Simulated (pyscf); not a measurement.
`[SiH2]=[As][SiH3]` → `[SiH2]=[AsH]` + `[SiH2]` [singlet], a 1,1-elimination (singlet surface; As–Si, H–Si broken, As–H formed). Optimised with ωB97X-D3(BJ)/def2-SVP in PySCF. Correlated levels are frozen-core, on RHF or UHF. ΔMP2 is the change of the MP2 total energy from the triple- to the quadruple-zeta basis. Energies in kcal/mol from the reactant's lowest minimum found.

Small-basis levels: PySCF, no dispersion term, spherical d functions. 

Problem. In single points BP86/6-31G*+LANL2DZ puts the saddle at 51.4 kcal/mol and the reaction energy at +64.7 kcal/mol. Should these be trusted to within a few kcal/mol? Compare with CCSD(T)/def2-TZVPP + ΔMP2(QZVPP).

Solution. CCSD(T)/def2-TZVPP + ΔMP2(QZVPP) gives ΔE‡ = 57.8 kcal/mol and ΔE = +66.5 kcal/mol. BP86/6-31G*+LANL2DZ lies 6.4 kcal/mol under it in the barrier and 1.8 kcal/mol under it in the reaction energy, so on this step it does not hold to within 3.0 kcal/mol. CCSD(T)/def2-TZVPP + ΔMP2(QZVPP) has limits of its own. On the reactant side the descent ends in another geometry of the same molecule, 1.2 kcal/mol over the lowest minimum found and 63.7 kcal/mol under the saddle at ωB97X-D3(BJ)/def2-TZVP. On the product side the descent ends in an adduct with a H–Si contact, 11.9 kcal/mol under the separated species and 1.8 kcal/mol under the saddle at ωB97X-D3(BJ)/def2-TZVP. At CCSD(T) the saddle lies under the separated products, which points to a path from their complex (located at ωB97X-D3(BJ) alone), and parting the products costs more than the saddle. What is counted as broken (H–Si) persists as a longer contact in the product adduct; parting that adduct is a step of its own. At ωB97X-D3(BJ)/def2-TZVP the barrier from the zero used here is 64.9 kcal/mol. This is the saddle that the search found; another between the same sides may lie lower. The CCSD(T) − MP2 part came from the unnamed code, without density fitting, on the same reference. The frozen core leaves the outer d or s,p core shells of the metals and heavy elements correlated in the MP2 and CC values, and def2-TZVPP describes them poorly, which can shift differences by a few kcal/mol. In the def2 sets elements up to Kr have no core potential.
